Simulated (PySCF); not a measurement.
# BH3F− (SMILES [BH3-]F): BCCD(T)/STO-6G

What is the energy change on altering one bond length of BH3F− at BCCD(T)/STO-6G? The job is set up through a Python script.

The results are computed with PySCF 2.14.0.

11 further runs of the same task are left out: 3 that didn't finish, 8 set aside as unsound or not needed.

## Step 1: The molecule

BH3F−: 5 atoms, total charge -1, spin state singlet. SMILES: `[BH3-]F`. The coordinates come from a GFN2-xTB relaxation.

Bond lengths: B1–F2 1.447 Å, B1–H3 1.227 Å, B1–H4 1.228 Å, B1–H5 1.228 Å. Angles: F2–B1–H3 108.4°, F2–B1–H4 108.4°, F2–B1–H5 108.4°, H3–B1–H4 110.7°, H3–B1–H5 110.5°, H4–B1–H5 110.5°.

## Step 2: The energy at BCCD(T)/STO-6G

File job.py:

```python
from pyscf import gto, cc
from pyscf.cc.bccd import bccd_kernel_

mol = gto.M(
    atom='''
B     -0.035750     0.029280    -0.033890
F      0.855550    -0.717910     0.826970
H     -1.067340     0.264210     0.588100
H     -0.274560    -0.651290    -1.027540
H      0.522090     1.075700    -0.353640
''',
    spin=0,
    max_memory=1860,
    basis='sto-6g',
    charge=-1,
    verbose=3,
)

mf = mol.RHF()
mf.conv_tol = 1e-10
mf.kernel()
if not mf.converged:
    mf = mf.newton().run(mf.mo_coeff, mf.mo_occ)

mycc = cc.CCSD(mf, frozen=2).run()
mycc = bccd_kernel_(mycc, diis=True)
e_t = mycc.ccsd_t()
e_final = mycc.e_tot + e_t
print('E = %.10f Eh' % e_final)
```

On the command line:

```sh
$ OMP_NUM_THREADS=1 python job.py
```

What it wrote:

```text
converged SCF energy = -125.235840743148
E(CCSD) = -125.3109682428857  E_corr = -0.07512749973814224
BCCD loop starts.

******** <class 'pyscf.cc.ccsd.CCSD'> ********
CC2 = 0
CCSD nocc = 7, nmo = 11
frozen orbitals 2
max_cycle = 50
direct = 0
conv_tol = 1e-07
conv_tol_normt = 1e-05
diis_space = 6
diis_start_cycle = 0
diis_start_energy_diff = 1e+09
Init E_corr(CCSD) = -0.0747355183202707
cycle = 1  E_corr(CCSD) = -0.0774805799664537  dE = -0.00274506165  norm(t1,t2) = 0.0254334
cycle = 2  E_corr(CCSD) = -0.0766532091117572  dE = 0.000827370855  norm(t1,t2) = 0.00397573
cycle = 3  E_corr(CCSD) = -0.0766255393093067  dE = 2.76698025e-05  norm(t1,t2) = 0.00173414
cycle = 4  E_corr(CCSD) = -0.0765170502427744  dE = 0.000108489067  norm(t1,t2) = 0.000512685
cycle = 5  E_corr(CCSD) = -0.076512548709787  dE = 4.50153299e-06  norm(t1,t2) = 7.36497e-05
cycle = 6  E_corr(CCSD) = -0.0765122064600985  dE = 3.42249688e-07  norm(t1,t2) = 1.9743e-05
cycle = 7  E_corr(CCSD) = -0.0765124121817616  dE = -2.05721663e-07  norm(t1,t2) = 4.77416e-06
cycle = 8  E_corr(CCSD) = -0.0765123713720475  dE = 4.08097141e-08  norm(t1,t2) = 1.12671e-06
CCSD converged
E(CCSD) = -125.3106969425585  E_corr = -0.07651237137204754
BCC iter:    0  E:    -125.310696942559  dE:    2.713e-04  |t1|:    3.630e-03

******** <class 'pyscf.cc.ccsd.CCSD'> ********
CC2 = 0
CCSD nocc = 7, nmo = 11
frozen orbitals 2
max_cycle = 50
direct = 0
conv_tol = 1e-07
conv_tol_normt = 1e-05
diis_space = 6
diis_start_cycle = 0
diis_start_energy_diff = 1e+09
Init E_corr(CCSD) = -0.0763256325990377
cycle = 1  E_corr(CCSD) = -0.0760392051182072  dE = 0.000286427481  norm(t1,t2) = 0.00318257
cycle = 2  E_corr(CCSD) = -0.0761317529381464  dE = -9.25478199e-05  norm(t1,t2) = 0.000496691
cycle = 3  E_corr(CCSD) = -0.076142669321767  dE = -1.09163836e-05  norm(t1,t2) = 0.000184108
cycle = 4  E_corr(CCSD) = -0.0761550998681622  dE = -1.24305464e-05  norm(t1,t2) = 5.10076e-05
cycle = 5  E_corr(CCSD) = -0.0761562811801591  dE = -1.181312e-06  norm(t1,t2) = 9.58122e-06
cycle = 6  E_corr(CCSD) = -0.0761563964474935  dE = -1.15267334e-07  norm(t1,t2) = 2.31279e-06
cycle = 7  E_corr(CCSD) = -0.076156394303868  dE = 2.14362553e-09  norm(t1,t2) = 7.99542e-07
CCSD converged
E(CCSD) = -125.3107277963998  E_corr = -0.076156394303868
BCC iter:    1  E:    -125.310727796400  dE:   -3.085e-05  |t1|:    4.856e-05

******** <class 'pyscf.cc.ccsd.CCSD'> ********
CC2 = 0
CCSD nocc = 7, nmo = 11
frozen orbitals 2
max_cycle = 50
direct = 0
conv_tol = 1e-07
conv_tol_normt = 1e-05
diis_space = 6
diis_start_cycle = 0
diis_start_energy_diff = 1e+09
Init E_corr(CCSD) = -0.0761580477819347
cycle = 1  E_corr(CCSD) = -0.0761611198268479  dE = -3.07204491e-06  norm(t1,t2) = 4.32624e-05
cycle = 2  E_corr(CCSD) = -0.0761602408075972  dE = 8.79019251e-07  norm(t1,t2) = 6.80032e-06
cycle = 3  E_corr(CCSD) = -0.0761600493954937  dE = 1.91412104e-07  norm(t1,t2) = 1.6373e-06
cycle = 4  E_corr(CCSD) = -0.0761599450902903  dE = 1.04305203e-07  norm(t1,t2) = 3.93046e-07
cycle = 5  E_corr(CCSD) = -0.0761599176873299  dE = 2.74029604e-08  norm(t1,t2) = 1.07245e-07
CCSD converged
E(CCSD) = -125.3107274548032  E_corr = -0.07615991768732988
BCC iter:    2  E:    -125.310727454803  dE:    3.416e-07  |t1|:    2.999e-06
CCSD(T) correction = -0.001213223631947
E = -125.3119406784 Eh
```

Wall time 1.2 s (1 thread of Arm Neoverse V1, shared host); peak memory 0.12 GiB.

## Step 3: The distorted shape at the same level

File calc.py:

```python
from pyscf import gto, cc
from pyscf.cc.bccd import bccd_kernel_

mol = gto.M(
    atom='''
B   -0.147312  -0.179993   0.030057
F    0.743988  -0.927183   0.890917
H   -1.178902   0.054937   0.652047
H   -0.386122  -0.860563  -0.963593
H    0.522090   1.075700  -0.353640
''',
    max_memory=1860,
    verbose=3,
    basis='sto-6g',
    charge=-1,
)

calc0 = mol.RHF()
calc0.conv_tol = 1e-10
calc0.kernel()
if not calc0.converged:
    calc0 = calc0.newton().run(calc0.mo_coeff, calc0.mo_occ)

mycc = cc.CCSD(calc0, frozen=2).run()
mycc = bccd_kernel_(mycc, diis=True)
e_t = mycc.ccsd_t()
e_final = mycc.e_tot + e_t
print('E = %.10f Eh' % e_final)
```

On the command line:

```sh
$ OMP_NUM_THREADS=1 python calc.py
```

What it wrote:

```text
converged SCF energy = -125.205524853535
E(CCSD) = -125.2887413070112  E_corr = -0.0832164534765515
BCCD loop starts.

******** <class 'pyscf.cc.ccsd.CCSD'> ********
CC2 = 0
CCSD nocc = 7, nmo = 11
frozen orbitals 2
max_cycle = 50
direct = 0
conv_tol = 1e-07
conv_tol_normt = 1e-05
diis_space = 6
diis_start_cycle = 0
diis_start_energy_diff = 1e+09
Init E_corr(CCSD) = -0.0826681468605125
cycle = 1  E_corr(CCSD) = -0.0862326233898382  dE = -0.00356447653  norm(t1,t2) = 0.0299639
cycle = 2  E_corr(CCSD) = -0.0851796218927254  dE = 0.0010530015  norm(t1,t2) = 0.00470007
cycle = 3  E_corr(CCSD) = -0.0851603146160806  dE = 1.93072766e-05  norm(t1,t2) = 0.00212159
cycle = 4  E_corr(CCSD) = -0.0850128674683936  dE = 0.000147447148  norm(t1,t2) = 0.000647259
cycle = 5  E_corr(CCSD) = -0.0850045508370029  dE = 8.31663139e-06  norm(t1,t2) = 0.000113767
cycle = 6  E_corr(CCSD) = -0.0850038036877839  dE = 7.47149219e-07  norm(t1,t2) = 3.65189e-05
cycle = 7  E_corr(CCSD) = -0.0850044074590921  dE = -6.03771308e-07  norm(t1,t2) = 9.41026e-06
cycle = 8  E_corr(CCSD) = -0.0850044656719175  dE = -5.82128254e-08  norm(t1,t2) = 1.73802e-06
CCSD converged
E(CCSD) = -125.2883766179813  E_corr = -0.08500446567191754
BCC iter:    0  E:    -125.288376617981  dE:    3.647e-04  |t1|:    4.601e-03

******** <class 'pyscf.cc.ccsd.CCSD'> ********
CC2 = 0
CCSD nocc = 7, nmo = 11
frozen orbitals 2
max_cycle = 50
direct = 0
conv_tol = 1e-07
conv_tol_normt = 1e-05
diis_space = 6
diis_start_cycle = 0
diis_start_energy_diff = 1e+09
Init E_corr(CCSD) = -0.0847436509734957
cycle = 1  E_corr(CCSD) = -0.0843483399474279  dE = 0.000395311026  norm(t1,t2) = 0.0040794
cycle = 2  E_corr(CCSD) = -0.0844738423198085  dE = -0.000125502372  norm(t1,t2) = 0.000616066
cycle = 3  E_corr(CCSD) = -0.0844879204479713  dE = -1.40781282e-05  norm(t1,t2) = 0.000224796
cycle = 4  E_corr(CCSD) = -0.0845061376835948  dE = -1.82172356e-05  norm(t1,t2) = 6.59589e-05
cycle = 5  E_corr(CCSD) = -0.0845082570643284  dE = -2.11938073e-06  norm(t1,t2) = 1.20466e-05
cycle = 6  E_corr(CCSD) = -0.0845085890867594  dE = -3.32022431e-07  norm(t1,t2) = 3.32131e-06
cycle = 7  E_corr(CCSD) = -0.0845086393498727  dE = -5.02631133e-08  norm(t1,t2) = 1.09853e-06
CCSD converged
E(CCSD) = -125.2884217155645  E_corr = -0.08450863934987268
BCC iter:    1  E:    -125.288421715564  dE:   -4.510e-05  |t1|:    8.164e-05

******** <class 'pyscf.cc.ccsd.CCSD'> ********
CC2 = 0
CCSD nocc = 7, nmo = 11
frozen orbitals 2
max_cycle = 50
direct = 0
conv_tol = 1e-07
conv_tol_normt = 1e-05
diis_space = 6
diis_start_cycle = 0
diis_start_energy_diff = 1e+09
Init E_corr(CCSD) = -0.0845114416696925
cycle = 1  E_corr(CCSD) = -0.0845167245495636  dE = -5.28287987e-06  norm(t1,t2) = 7.28027e-05
cycle = 2  E_corr(CCSD) = -0.0845153085965572  dE = 1.41595301e-06  norm(t1,t2) = 1.1402e-05
cycle = 3  E_corr(CCSD) = -0.0845149394222336  dE = 3.69174324e-07  norm(t1,t2) = 2.91868e-06
cycle = 4  E_corr(CCSD) = -0.0845147515433998  dE = 1.87878834e-07  norm(t1,t2) = 8.09473e-07
cycle = 5  E_corr(CCSD) = -0.0845147023498496  dE = 4.91935502e-08  norm(t1,t2) = 2.52405e-07
CCSD converged
E(CCSD) = -125.2884210826763  E_corr = -0.08451470234984965
BCC iter:    2  E:    -125.288421082676  dE:    6.329e-07  |t1|:    5.427e-06
CCSD(T) correction = -0.00156235026769494
E = -125.2899834329 Eh
```

Run time: 1.1 s. Hardware: 1 thread of Arm Neoverse V1, shared host; peak memory 0.12 GiB.

## Step 4: Outcome

Level: BCCD(T)/STO-6G, 2 core orbitals frozen.

```
                                                         quantity          value
                                        first shape: total energy  -125.31194 Eh
         first shape: correlation energy (2 core orbitals frozen)      -76.1 mEh
                                      first shape: (T) correction      -1.21 mEh
                                    distorted shape: total energy  -125.28998 Eh
     distorted shape: correlation energy (2 core orbitals frozen)      -84.5 mEh
                                  distorted shape: (T) correction      -1.56 mEh
energy change with the B1–H5 bond stretched from 1.228 to 1.474 Å       0.597 eV
```

**Reading.** With the B1–H5 bond stretched from 1.228 to 1.474 Å the energy rises by 0.60 eV (57.6 kJ/mol). The first shape isn't relaxed at this level, so the change isn't measured from a minimum. The minimal basis adds a large error of its own. The triples (first shape) make up 1.6 % of the correlation energy. The triples (distorted shape) make up 1.8 % of the correlation energy.
